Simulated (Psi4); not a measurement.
# CH5BF− (SMILES [BH3-]CF) at M06-L/def2-SVPD (sweep point 2)

Aim: the vertical ionisation energy of CH5BF− at M06-L/def2-SVPD (sweep point 2), from 2 runs. 

The calculation is run with Psi4 1.11.

4 further runs of the same task are left out: 3 that didn't finish, 1 set aside as unsound or not needed.

## Step 1: The structure to begin with

CH5BF−: 8 atoms, total charge -1, spin state singlet. As SMILES, `[BH3-]CF`. The coordinates come from a GFN2-xTB relaxation.

Bond lengths: B1–C2 1.647 Å, C2–F3 1.416 Å, B1–H4 1.217 Å, B1–H5 1.217 Å, B1–H6 1.226 Å, C2–H7 1.100 Å, C2–H8 1.101 Å. Some angles: B1–C2–F3 115.9°, B1–C2–H7 112.4°, B1–C2–H8 112.5°, F3–C2–H7 103.9°, F3–C2–H8 103.9°, C2–B1–H4 110.7°, C2–B1–H5 110.6°, C2–B1–H6 105.8°, H7–C2–H8 107.3°, H4–B1–H5 110.4°.

## Step 2: The energy at M06-L/def2-SVPD (sweep point 2)

Contents of ch5bf.in:

```
memory 1.6 GB

molecule m {
  -1 1
  B     -0.551780     0.539550    -0.373100
  C      0.485140    -0.493460     0.382030
  F      1.540350    -1.002140    -0.412970
  H     -1.114370    -0.016270    -1.298200
  H      0.038640     1.528210    -0.767380
  H     -1.377000     0.863650     0.473950
  H      0.998440    -0.024140     1.234850
  H     -0.019400    -1.395390     0.760820
  symmetry c1
}

set {
  basis                def2-SVPD
  reference            rks
  puream               true
  scf_type             pk
  dft_radial_points    99
  dft_spherical_points 590
}

e = energy('m06-l')
```

On the command line:

```console
$ psi4 -i ch5bf.in -o ch5bf.out -n 1
```

ch5bf.out:

```text
[...]
  Running in c1 symmetry.
[...]
  Nuclear repulsion =   69.147873280616494
[...]
  Multiplicity = 1
[...]
  Nalpha       = 13
  Nbeta        = 13
[...]
    Number of basis functions: 103
[...]
   @RKS iter   1:  -165.34711996596798   -3.50759e-01   6.90421e-03 DIIS/ADIIS
[...]
   @RKS iter  10:  -165.67893576992634   -6.38541e-08   7.83201e-07 DIIS
[...]
    Orbital Energies [Eh]
    ---------------------
    Doubly Occupied:
       1A    -24.286675     2A     -9.902617     3A     -6.360050
       4A     -0.938789     5A     -0.430202     6A     -0.251950
       7A     -0.235154     8A     -0.228027     9A     -0.162091
      10A     -0.106737    11A     -0.052281    12A     -0.041191
      13A     -0.040523
[...]
  @RKS Final Energy:  -165.67893576992634
   => Energetics <=
    Nuclear Repulsion Energy =             69.1478732806164942
    One-Electron Energy =                -369.2946997284229838
    Two-Electron Energy =                 156.4458746794875310
    DFT Exchange-Correlation Energy =     -21.9779840016074068
    Empirical Dispersion Energy =           0.0000000000000000
    VV10 Nonlocal Energy =                  0.0000000000000000
    Total Energy =                       -165.6789357699263405
[...]
 Multipole Moments:
 ------------------------------------------------------------------------------------
     Multipole            Electronic (a.u.)      Nuclear  (a.u.)        Total (a.u.)
 ------------------------------------------------------------------------------------
 L = 1.  Multiply by 2.5417464519 to convert [e a0] to [Debye]
 Dipole X            :          5.2880990           -3.9409845            1.3471145
 Dipole Y            :         -3.6210254            2.3980603           -1.2229650
 Dipole Z            :         -0.8980077            1.5370627            0.6390550
 Magnitude           :                                                    1.9284067
[...]
```

Run time: 74 s. Hardware: 1 thread of Intel Xeon Platinum 8259CL at 2.50GHz (Skylake/Cascade Lake), shared host; peak memory 0.74 GiB.

## Step 3: Doublet neutral CH5BF, same level

Contents of input.inp:

```
memory 1600 MB

molecule m {
  0 2
  B     -0.551780     0.539550    -0.373100
  C      0.485140    -0.493460     0.382030
  F      1.540350    -1.002140    -0.412970
  H     -1.114370    -0.016270    -1.298200
  H      0.038640     1.528210    -0.767380
  H     -1.377000     0.863650     0.473950
  H      0.998440    -0.024140     1.234850
  H     -0.019400    -1.395390     0.760820
  units angstrom
  symmetry c1
}

set basis def2-SVPD
set reference uks
set puream true
set scf_type pk
set dft_radial_points 99
set dft_spherical_points 590
set maxiter 150

energy('m06-l')
```

On the command line:

```console
$ psi4 -i input.inp -o input.out -n 1
```

input.out:

```text
[...]
  Running in c1 symmetry.
[...]
  Nuclear repulsion =   69.147873280616494
[...]
  Multiplicity = 2
[...]
  Nalpha       = 13
  Nbeta        = 12
[...]
    Number of basis functions: 103
[...]
   @UKS iter   1:  -165.19325318991150   -1.96892e-01   6.52732e-03 DIIS/ADIIS
[...]
   @UKS iter  15:  -165.52405692153854   -2.10139e-08   6.66690e-07 DIIS
[...]
   @S^2 Observed:                7.534670596E-01
[...]
    Orbital Energies [Eh]
    ---------------------
    Alpha Occupied:
       1A    -24.539459     2A    -10.164364     3A     -6.641283
       4A     -1.183460     5A     -0.683102     6A     -0.515610
       7A     -0.482081     8A     -0.467598     9A     -0.417377
      10A     -0.351144    11A     -0.316148    12A     -0.311422
      13A     -0.300570
    Alpha Virtual:
      14A      0.016518    15A      0.039988    16A      0.057506
      17A      0.076903    18A      0.105662    19A      0.110540
      20A      0.114110    21A      0.116768    22A      0.142759
      23A      0.156422    24A      0.166869    25A      0.173952
[...]
  @UKS Final Energy:  -165.52405692153854
   => Energetics <=
    Nuclear Repulsion Energy =             69.1478732806164942
    One-Electron Energy =                -362.9629928132382020
    Two-Electron Energy =                 149.9605403072908416
    DFT Exchange-Correlation Energy =     -21.6694776962077071
    Empirical Dispersion Energy =           0.0000000000000000
    VV10 Nonlocal Energy =                  0.0000000000000000
    Total Energy =                       -165.5240569215385449
[...]
 Multipole Moments:
 ------------------------------------------------------------------------------------
     Multipole            Electronic (a.u.)      Nuclear  (a.u.)        Total (a.u.)
 ------------------------------------------------------------------------------------
 L = 1.  Multiply by 2.5417464519 to convert [e a0] to [Debye]
 Dipole X            :          3.8741938           -3.9409845           -0.0667907
 Dipole Y            :         -2.4904992            2.3980603           -0.0924389
 Dipole Z            :         -0.9827238            1.5370627            0.5543390
 Magnitude           :                                                    0.5659484
[...]
```

Wall time 2.3 min (1 thread of Intel Xeon Platinum 8259CL at 2.50GHz (Skylake/Cascade Lake), shared host); peak memory 0.74 GiB.

## Step 4: What came out

At M06-L/def2-SVPD (sweep point 2):

| quantity | value |
| --- | --- |
| singlet CH5BF−: total energy | -165.67894 Eh |
| singlet CH5BF−: HOMO energy | -1.10 eV |
| singlet CH5BF−: LUMO energy | 4.83 eV |
| singlet CH5BF−: HOMO–LUMO gap (to an unbound level, set by the basis) | 5.93 eV |
| doublet neutral CH5BF: total energy | -165.52406 Eh |
| doublet neutral CH5BF: dipole moment | 1.44 D |
| doublet neutral CH5BF: HOMO energy (highest over α and β) | -7.67 eV |
| doublet neutral CH5BF: LUMO energy (lowest over α and β) | -7.36 eV |
| doublet neutral CH5BF: ⟨S²⟩ | 0.753 |
| vertical detachment energy (to the doublet neutral) | 4.214 eV |

What this shows: The vertical ionisation energy comes to 4.21 eV (407 kJ/mol). The negative HOMO energy of the first species, 1.10 eV, lies 3.11 eV below that difference.
